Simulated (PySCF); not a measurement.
C3H5N3.
Atom-mapped SMILES: `[CH3:1][c:2]1[cH:3][n:4][n:5][nH:6]1` (hydrogens: H7, H8, H9 on C1; H10 on C3; H11 on N6)

Computed, not measured: core-valence-separated Tamm–Dancoff BHandHLYP/aug-pcX-1 (pcseg-1 on H) in PySCF, non-relativistic, gas phase, PBE0-D3(BJ)/def2-SVP geometry.

Computed carbon K-edge spectrum, Gaussian lines of 0.5 eV full width, highest printed point 100; it ends one width below the last computed root. BHandHLYP without relativity tends to put these K edges a few eV too low, so spacings mean more than positions.

| photon energy (eV) | absorption |
| --- | --- |
| 283.6 | 0 |
| 283.7 | 1 |
| 283.8 | 4 |
| 283.9 | 12 |
| 284.0 | 28 |
| 284.1 | 53 |
| 284.2 | 81 |
| 284.3 | 100 |
| 284.4 | 99 |
| 284.5 | 80 |
| 284.6 | 52 |
| 284.7 | 27 |
| 284.8 | 11 |
| 284.9 | 4 |
| 285.0 | 1 |
| 285.1 | 0 |
| 285.2 | 0 |
| 285.3 | 0 |
| 285.4 | 1 |
| 285.5 | 2 |
| 285.6 | 4 |
| 285.7 | 8 |
| 285.8 | 11 |
| 285.9 | 15 |
| 286.0 | 18 |
| 286.1 | 20 |
| 286.2 | 22 |
| 286.3 | 25 |
| 286.4 | 30 |
| 286.5 | 35 |
| 286.6 | 37 |
| 286.7 | 34 |
| 286.8 | 27 |
| 286.9 | 19 |
| 287.0 | 15 |
| 287.1 | 16 |
| 287.2 | 18 |
| 287.3 | 19 |
| 287.4 | 19 |
| 287.5 | 16 |
| 287.6 | 13 |

**Question.** Where are the maxima, and which lines make them up?

**Answer.** 3 maxima:
- 284.3 eV: C3 (aromatic CH next to a ring nitrogen), 284.38 eV, f = 0.073, 1s→π*, 57 % of the height at the exact maximum; C2 (substituted aromatic carbon), 284.30 eV, f = 0.054, 1s→π*, 43 % of the height at the exact maximum
- 286.6 eV: C1 (benzylic-type carbon), 286.65 eV, f = 0.034, 73 % of the height at the exact maximum; C3 (aromatic CH next to a ring nitrogen), 286.45 eV, f = 0.014, 24 % of the height at the exact maximum
- 287.3 eV: C1 (benzylic-type carbon), 287.34 eV, f = 0.013, 54 % of the height at the exact maximum; C1 (benzylic-type carbon), 287.38 eV, f = 0.005, 21 % of the height at the exact maximum; C3 (aromatic CH next to a ring nitrogen), 287.15 eV, f = 0.006, 19 % of the height at the exact maximum

Further lines of some strength in the range: C1, 285.85 eV, f = 0.007; C1, 286.10 eV, f = 0.016.

Roots within 0.03 eV on the same or equivalent atoms count as one line; shares under 12 % aren't listed.

Vibrational structure and lifetime widths aren't in the curve. The ionisation threshold wasn't computed; near and above it a finite basis only mimics Rydberg series and continuum.

Run time: the PySCF run behind this (11 atoms in its input) took 17 s (wall time) on one thread of Arm Neoverse V1, with a peak memory of 0.83 GiB. The host was shared with other jobs, which can slow a run.
